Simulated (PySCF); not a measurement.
Run times of cluster calculations

Single jobs in PySCF with density fitting, those on clusters of several parts including the runs of the parts alone, on shared hosts, each launched as `OMP_NUM_THREADS=1 python cluster_run.py task.json out`; times are rough.

```json
{"system (of a reaction: its main species)": "2 × C3H8OSi2", "parts or species": "2", "job": "interaction energy with counterpoise and decomposition, B3LYP-D3(BJ)/def2-SVP", "basis functions": "264", "threads × CPU": "1 × AMD EPYC", "wall time": "4.2 min", "peak memory (GiB)": "1.1"}
{"system (of a reaction: its main species)": "C5H5B and carbon monoxide", "parts or species": "2", "job": "interaction energy with counterpoise and decomposition, PBE0-D3(BJ)/def2-SVPD", "basis functions": "203", "threads × CPU": "1 × AMD EPYC", "wall time": "83 s", "peak memory (GiB)": "0.75"}
{"system (of a reaction: its main species)": "ammonia and pyridine N-oxide", "parts or species": "2", "job": "interaction energy with counterpoise and decomposition, PBE-D4/def2-SVPD", "basis functions": "227", "threads × CPU": "1 × AMD EPYC", "wall time": "3.1 min", "peak memory (GiB)": "0.58"}
{"system (of a reaction: its main species)": "formaldehyde and methylamine", "parts or species": "2", "job": "interaction energy with counterpoise and decomposition, wB97X-D3(BJ)/def2-TZVP", "basis functions": "166", "threads × CPU": "1 × AMD EPYC", "wall time": "62 s", "peak memory (GiB)": "0.6"}
{"system (of a reaction: its main species)": "C5H5B and carbon monoxide", "parts or species": "2", "job": "excited states, KT3/6-31G, 1 singlets, 4 triplets, polarisability", "basis functions": "82", "threads × CPU": "1 × AMD EPYC", "wall time": "49 s", "peak memory (GiB)": "0.49"}
```

```tsv
system (of a reaction: its main species)	parts or species	job	basis functions	threads × CPU
C2N2S and methyl isocyanide	2	excited states, B3LYP/6-311++G**, 6 singlets, polarisability	205	1 × AMD EPYC
C3H10OSi	4	reaction energy, PBE0-D3(BJ)/def2-SVPD	187	1 × AMD EPYC
formaldehyde and methylamine	2	interaction energy with counterpoise and decomposition, PBE0-D3(BJ)/def2-TZVP	166	1 × AMD EPYC
```

(1) Estimate wall time and peak memory of the jobs in the second table.

Results:

(1) C2N2S and methyl isocyanide, excited states: 85 s, 0.88 GiB; C3H10OSi, reaction energy: 32 s, 0.6 GiB; formaldehyde and methylamine, interaction energy with counterpoise and decomposition: 39 s, 0.55 GiB.
